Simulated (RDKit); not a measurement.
# One shape, several levels: C6H6 (fulvene)

We compute a comparison of 3 runs (MMFF94, UFF, extended Hückel) of C6H6 (fulvene). The job is set up through a Python script.

Program for the calculation: RDKit 2026.09.1.

1 further run of the same task is left out (set aside as unsound or not needed).

## 1. The molecule

The species is C6H6 (12 atoms), meant as a singlet with charge 0. SMILES: `C=C1C=CC=C1`. Geometry: relaxed at PBE0-D4/def2-TZVP.

Bond lengths: C1–C2 1.336 Å, C2–C3 1.465 Å, C3–C4 1.346 Å, C4–C5 1.466 Å, C2–C6 1.465 Å, C5–C6 1.346 Å, C1–H7 1.084 Å, C1–H8 1.084 Å, C3–H9 1.081 Å, C4–H10 1.082 Å, C5–H11 1.082 Å, C6–H12 1.081 Å. Some angles: C1–C2–C3 126.8°, C1–C2–C6 126.8°, C3–C2–C6 106.3°, C2–C3–C4 107.8°, C3–C4–C5 109.0°, C4–C5–C6 109.0°, C2–C6–C5 107.8°, C2–C1–H7 121.3°, C2–C1–H8 121.3°, C2–C3–H9 124.6°.

## 2. A single-point energy at MMFF94 (run 1)

Contents of mol.sdf:

```

     RDKit          3D

 12 12  0  0  0  0  0  0  0  0999 V2000
   -0.8181   -1.5976    0.9066 C   0  0  0  0  0  0  0  0  0  0  0  0
   -0.2699   -0.5378    0.3055 C   0  0  0  0  0  0  0  0  0  0  0  0
    0.6529    0.4304    0.9026 C   0  0  0  0  0  0  0  0  0  0  0  0
    0.9648    1.3375   -0.0417 C   0  0  0  0  0  0  0  0  0  0  0  0
    0.2615    0.9974   -1.2827 C   0  0  0  0  0  0  0  0  0  0  0  0
   -0.4716   -0.1134   -1.0817 C   0  0  0  0  0  0  0  0  0  0  0  0
   -1.4934   -2.2598    0.3765 H   0  0  0  0  0  0  0  0  0  0  0  0
   -0.6054   -1.8302    1.9441 H   0  0  0  0  0  0  0  0  0  0  0  0
    1.0024    0.3946    1.9244 H   0  0  0  0  0  0  0  0  0  0  0  0
    1.6249    2.1863    0.0766 H   0  0  0  0  0  0  0  0  0  0  0  0
    0.3332    1.5616   -2.2029 H   0  0  0  0  0  0  0  0  0  0  0  0
   -1.1044   -0.6242   -1.7933 H   0  0  0  0  0  0  0  0  0  0  0  0
  2  1  2  0
  3  2  1  0
  4  3  2  0
  5  4  1  0
  6  5  2  0
  6  2  1  0
  7  1  1  0
  8  1  1  0
  9  3  1  0
 10  4  1  0
 11  5  1  0
 12  6  1  0
M  END
$$$$
```

Contents of job.py:

```python
import json
import numpy as np
from rdkit import Chem
from rdkit.Chem import AllChem

m = Chem.MolFromMolFile("mol.sdf", removeHs=False)
symbols = [a.GetSymbol() for a in m.GetAtoms()]
start = m.GetConformer().GetPositions().copy()

props = AllChem.MMFFGetMoleculeProperties(m, mmffVariant="MMFF94")
ff = AllChem.MMFFGetMoleculeForceField(m, props)
e = ff.CalcEnergy()
g = np.array(ff.CalcGrad()).reshape(-1, 3)
print(f"MMFF94 energy {e:.5f} kcal/mol, gradient norm {np.linalg.norm(g):.4f} kcal/mol/angstrom")
print("atom  type  charge   gradient")
for i, a in enumerate(symbols):
    print(f"{a:<2}{i + 1:<3} {props.GetMMFFAtomType(i):4d} {props.GetMMFFPartialCharge(i):8.4f}  " + " ".join(f"{c:9.4f}" for c in g[i]))
names = ["Bond", "Angle", "StretchBend", "Oop", "Torsion", "VdW", "Ele"]
terms = []
for name in names:
    for other in names:
        getattr(props, f"SetMMFF{other}Term")(other == name)
    terms.append(AllChem.MMFFGetMoleculeForceField(m, props).CalcEnergy())
    print(f"{name:<12} {terms[-1]:11.5f} kcal/mol")
json.dump(dict(symbols=symbols, start=start.tolist(), energy=e, gradient=g.tolist(), charges_other=[props.GetMMFFPartialCharge(i) for i in range(len(symbols))], atom_types=[str(props.GetMMFFAtomType(i)) for i in range(len(symbols))], energy_term_names=names, energy_terms=terms), open("results.json", "w"))
```

Launch:

```sh
$ python job.py
```

The program printed:

```text
MMFF94 energy 21.47269 kcal/mol, gradient norm 28.1236 kcal/mol/angstrom
atom  type  charge   gradient
C 1      2  -0.3000    -1.4647   -2.8163    1.5446
C 2      2   0.0000    -8.4674  -16.2006    9.1504
C 3      2  -0.1500     4.3655    7.1423   -2.3159
C 4      2  -0.1500     5.8375    5.2269    5.5341
C 5      2  -0.1500    -2.5537    1.1541   -9.1852
C 6      2  -0.1500     2.7366    6.3689   -5.2063
H 7      5   0.1500     0.1930    0.0336    0.4070
H 8      5   0.1500    -0.2371   -0.1880   -0.2727
H 9      5   0.1500    -0.1688   -1.2769    2.0922
H 10     5   0.1500     1.6070    1.7133    0.9816
H 11     5   0.1500    -0.2972    0.7963   -2.4125
H 12     5   0.1500    -1.5507   -1.9536   -0.3172
Bond             1.56886 kcal/mol
Angle           24.29920 kcal/mol
StretchBend     -1.63303 kcal/mol
Oop              0.00000 kcal/mol
Torsion          1.40101 kcal/mol
VdW              1.68878 kcal/mol
Ele             -5.85214 kcal/mol
```

It took 0.28 s on 1 thread of Intel Xeon Platinum 8175M at 2.50GHz (Skylake/Cascade Lake), shared host.

## 3. A single-point energy at UFF (run 2)

mol.sdf is that of step 2.

Contents of run.py:

```python
import json
import numpy as np
from rdkit import Chem
from rdkit.Chem import AllChem

molecule = Chem.MolFromMolFile("mol.sdf", removeHs=False)
symbols = [a.GetSymbol() for a in molecule.GetAtoms()]
start = molecule.GetConformer().GetPositions().copy()

ff = AllChem.UFFGetMoleculeForceField(molecule)
e = ff.CalcEnergy()
g = np.array(ff.CalcGrad()).reshape(-1, 3)
print(f"UFF energy {e:.5f} kcal/mol, gradient norm {np.linalg.norm(g):.4f} kcal/mol/angstrom")
json.dump(dict(symbols=symbols, start=start.tolist(), energy=e, gradient=g.tolist()), open("results.json", "w"))
```

Launch:

```sh
$ python run.py
```

The program printed:

```text
UFF energy 30.52094 kcal/mol, gradient norm 36.1058 kcal/mol/angstrom
```

Wall time 0.3 s (1 thread of Intel Xeon Platinum 8175M at 2.50GHz (Skylake/Cascade Lake), shared host).

## 4. Energy and one-electron properties at extended Hückel (run 3)

Contents of mol.xyz:

```xyz
12

C     -0.818100    -1.597600     0.906600
C     -0.269900    -0.537800     0.305500
C      0.652900     0.430400     0.902600
C      0.964800     1.337500    -0.041700
C      0.261500     0.997400    -1.282700
C     -0.471600    -0.113400    -1.081700
H     -1.493400    -2.259800     0.376500
H     -0.605400    -1.830200     1.944100
H      1.002400     0.394600     1.924400
H      1.624900     2.186300     0.076600
H      0.333200     1.561600    -2.202900
H     -1.104400    -0.624200    -1.793300
```

Contents of job.py:

```python
# eht eht with RDKit
import json
import numpy as np
from rdkit import Chem
from rdkit.Chem import AllChem
from rdkit.Chem import rdDetermineBonds
from rdkit.Chem import rdEHTTools

molecule = Chem.MolFromXYZFile("mol.xyz")
symbols = [a.GetSymbol() for a in molecule.GetAtoms()]
start = molecule.GetConformer().GetPositions().copy()

ok, res = rdEHTTools.RunMol(molecule, keepOverlapAndHamiltonianMatrices=True)
if not ok:
    raise RuntimeError("the extended Hueckel run failed")
eps = np.array(res.GetOrbitalEnergies())
nel = res.numElectrons
homo = (nel + 1) // 2 - 1
print(f"{res.numOrbitals} orbitals, {nel} valence electrons, sum of one-electron energies {res.totalEnergy:.4f} eV")
for i in range(max(0, homo - 5), min(len(eps), homo + 4)):
    print(f"{i + 1:4d} {eps[i]:10.4f} eV", "(HOMO)" if i == homo else "(LUMO)" if i == homo + 1 else "")
q = np.array(res.GetAtomicCharges())
print("Mulliken charges:", " ".join(f"{a}{i + 1}={c:+.3f}" for i, (a, c) in enumerate(zip(symbols, q))))
op = res.GetReducedOverlapPopulationMatrix()
pairs = [(k, i, op[i * (i + 1) // 2 + k]) for i in range(len(symbols)) for k in range(i) if abs(op[i * (i + 1) // 2 + k]) > 0.1]
print("reduced overlap populations above 0.1")
for k, i, p in pairs:
    print(f"  {symbols[k]}{k + 1}-{symbols[i]}{i + 1} {p:7.3f}")
json.dump(dict(symbols=symbols, start=start.tolist(), energy=res.totalEnergy * 23.060548, homo=eps[homo], lumo=eps[homo + 1] if homo + 1 < len(eps) else None, orbital_energies=eps.round(4).tolist(), charges_mulliken=q.tolist(), bond_orders=[[k + 1, i + 1, round(p, 4)] for k, i, p in pairs], nel=nel), open("results.json", "w"))
```

Launch:

```sh
$ python job.py
```

The program printed:

```text
30 orbitals, 30 valence electrons, sum of one-electron energies -533.9186 eV
  10   -14.4333 eV
  11   -13.8753 eV
  12   -13.5500 eV
  13   -13.4846 eV
  14   -12.8593 eV
  15   -12.2497 eV (HOMO)
  16    -9.9391 eV (LUMO)
  17    -6.4056 eV
  18    -5.5368 eV
Mulliken charges: C1=+0.005 C2=+0.082 C3=-0.104 C4=-0.046 C5=-0.046 C6=-0.104 H7=+0.039 H8=+0.039 H9=+0.036 H10=+0.032 H11=+0.032 H12=+0.036
reduced overlap populations above 0.1
  C1-C2   1.240
  C2-C3   0.895
  C2-C4  -0.121
  C3-C4   1.237
  C2-C5  -0.121
  C3-C5  -0.114
  C4-C5   0.900
  C2-C6   0.895
  C3-C6  -0.126
  C4-C6  -0.114
  C5-C6   1.237
  C1-H7   0.792
  C1-H8   0.792
  C3-H9   0.798
  C4-H10   0.796
  C5-H11   0.796
  C6-H12   0.798
```

It took 0.32 s on 1 thread of Intel Xeon Platinum 8175M at 2.50GHz (Skylake/Cascade Lake), shared host.

Atomic charges (e):

| atom | Mulliken |
| --- | --- |
| C1 | +0.005 |
| C2 | +0.082 |
| C3 | -0.104 |
| C4 | -0.046 |
| C5 | -0.046 |
| C6 | -0.104 |
| H7 | +0.039 |
| H8 | +0.039 |
| H9 | +0.036 |
| H10 | +0.032 |
| H11 | +0.032 |
| H12 | +0.036 |

## 5. Overview of the runs

| run | level | task | energy (Eh) | largest force (eV/Å) | wall time |
| --- | --- | --- | --- | --- | --- |
| 1 | MMFF94 | energy | 0.034219 | 0.886 | 0.28 s |
| 2 | UFF | energy | 0.048638 | 0.766 | 0.3 s |
| 3 | extended Hückel | properties | -19.621146 | – | 0.32 s |

## 6. What came out

```
                      quantity         value
run 3: sum of orbital energies  -19.62115 Eh
            run 3: HOMO energy     -12.25 eV
            run 3: LUMO energy      -9.94 eV
          run 3: HOMO–LUMO gap       2.31 eV
```

**Reading.** Force-field and semi-empirical energies have zeros of their own, so their totals don't compare. All runs together took 0.9 s, the longest 0.32 s.
